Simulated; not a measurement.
# [C3H7]+ (SMILES C[CH+]C): HF/cc-pVDZ

What is the vertical ionisation energy of [C3H7]+ at HF/cc-pVDZ? 

Program for the calculation: unnamed code.

## 1. The structure to begin with

[C3H7]+ has 10 atoms, charge +1, and is taken as a singlet. SMILES: `C[CH+]C`. The shape is that of a PBE0-D4/def2-TZVP optimisation.

Bond lengths: C1–C2 1.428 Å, C2–C3 1.428 Å, C1–H4 1.119 Å, C1–H5 1.095 Å, C1–H6 1.088 Å, C2–H7 1.093 Å, C3–H8 1.095 Å, C3–H9 1.088 Å, C3–H10 1.119 Å. Some angles: C1–C2–C3 125.9°, C1–C2–H7 117.1°, C3–C2–H7 117.1°, C2–C1–H4 100.7°, C2–C1–H5 113.3°, C2–C1–H6 115.7°, C2–C3–H8 113.2°, C2–C3–H9 115.7°, C2–C3–H10 100.8°, H4–C1–H5 102.4°.

## 2. The energy at HF/cc-pVDZ

The input, job.yaml:

```yaml
crystal:
  periodic: [false, false, false]
  atoms:
    - {symbol: C, position_ang: [-0.816200, 0.873400, -0.464500]}
    - {symbol: C, position_ang: [0.173500, -0.154700, -0.422500]}
    - {symbol: C, position_ang: [0.696200, -0.765000, 0.757600]}
    - {symbol: H, position_ang: [-1.706300, 0.291700, -0.812700]}
    - {symbol: H, position_ang: [-0.666300, 1.585500, -1.282300]}
    - {symbol: H, position_ang: [-1.064400, 1.329300, 0.491900]}
    - {symbol: H, position_ang: [0.566100, -0.506600, -1.379700]}
    - {symbol: H, position_ang: [0.930700, -1.826500, 0.627300]}
    - {symbol: H, position_ang: [0.174400, -0.528000, 1.682600]}
    - {symbol: H, position_ang: [1.712300, -0.299100, 0.802300]}
basis:
  gaussian: {orbitals: cc-pVDZ}
total_charge: 1
magnetization: {spin_polarized: false}
hamiltonian: {xc: hf}
accuracy: high
output: {orbitals: {seedname: orbitals}}
```

Command:

```
$ dft run job.yaml --threads 1 --pin off --max-ram 2610MiB --events-out events.jsonl --progress --plain --runs-dir runs
```

What it wrote:

```text
Warning: RAYON_NUM_THREADS=1 ignored (pool sized by the plan → 1); use --threads N
Functional definition: HF
  name "HF"
  exchange = exact_x
  correlation = 0
1896 factors; integrals over basis functions are off by at most 3.4e-9 eV
mean field evaluation 1: about -3191.1521 eV, gradient 3.4e1 eV
mean field evaluation 2: about -3191.1537 eV, gradient 3.4e1 eV
mean field evaluation 4: about -3194.3393 eV, gradient 2.6e0 eV
mean field evaluation 8: about -3194.3786 eV, gradient 4.6e-2 eV
mean field -3194.37860091 eV, -117.3912483558 hartree, gradient 1.6e-8 eV, S^2 0.000000; 0 other end points of the search recorded, 0 dependent functions left out
reference -3194.37860091 eV, -117.3912483558 hartree; 12, 12 occupied and 65, 65 virtual orbitals, 1896 factors
Total energy: -3194.37860091 eV, -117.3912483558 hartree
```

Wall time 1.6 s (1 thread of Arm Neoverse V1, shared host); peak memory 0.18 GiB.

## 3. Doublet [C3H7]2+ at the same level

The input, molecule.yaml:

```yaml
basis:
  gaussian: {orbitals: cc-pVDZ}
crystal:
  periodic: [false, false, false]
  atoms:
    - {symbol: C, position_ang: [-0.816200, 0.873400, -0.464500]}
    - {symbol: C, position_ang: [0.173500, -0.154700, -0.422500]}
    - {symbol: C, position_ang: [0.696200, -0.765000, 0.757600]}
    - {symbol: H, position_ang: [-1.706300, 0.291700, -0.812700]}
    - {symbol: H, position_ang: [-0.666300, 1.585500, -1.282300]}
    - {symbol: H, position_ang: [-1.064400, 1.329300, 0.491900]}
    - {symbol: H, position_ang: [0.566100, -0.506600, -1.379700]}
    - {symbol: H, position_ang: [0.930700, -1.826500, 0.627300]}
    - {symbol: H, position_ang: [0.174400, -0.528000, 1.682600]}
    - {symbol: H, position_ang: [1.712300, -0.299100, 0.802300]}
total_charge: 2
magnetization: {spin_polarized: true, initial_magnetization: 1}
hamiltonian: {xc: hf}
accuracy: high
output: {orbitals: {seedname: orbitals}}
```

Command:

```
$ dft run molecule.yaml --threads 1 --pin off --max-ram 2610MiB --events-out events.jsonl --progress --plain --runs-dir runs
```

What it wrote, shortened:

```text
Warning: RAYON_NUM_THREADS=1 ignored (pool sized by the plan → 1); use --threads N
[... 2 set-up lines as earlier in the session ...]
[...]
1896 factors; integrals over basis functions are off by at most 3.4e-9 eV
[...]
mean field -3175.04643547 eV, -116.6808043798 hartree, gradient 2.3e-8 eV, S^2 0.771883; 5 other end points of the search recorded, 0 dependent functions left out
reference -3175.04643547 eV, -116.6808043798 hartree; 12, 11 occupied and 65, 66 virtual orbitals, 1896 factors
Total energy: -3175.04643547 eV, -116.6808043798 hartree
```

Run time: 14 s. Hardware: 1 thread of Arm Neoverse V1, shared host; peak memory 0.26 GiB.

## 4. What came out

At HF/cc-pVDZ:

| quantity | value |
| --- | --- |
| singlet [C3H7]+: total energy | -117.39125 Eh |
| singlet [C3H7]+: HOMO energy | -20.46 eV |
| singlet [C3H7]+: LUMO energy | -4.77 eV |
| singlet [C3H7]+: HOMO–LUMO gap | 15.68 eV |
| doublet [C3H7]2+: total energy | -116.68080 Eh |
| doublet [C3H7]2+: HOMO energy (highest over α and β) | -26.74 eV |
| doublet [C3H7]2+: LUMO energy (lowest over α and β) | -17.98 eV |
| doublet [C3H7]2+: ⟨S²⟩ | 0.772 |
| vertical ionisation energy (to the doublet dication) | 19.332 eV |

In words: The vertical ionisation energy comes to 19.33 eV (446 kcal/mol). The negative HOMO energy of the first species, 20.46 eV, lies 1.12 eV above that difference.
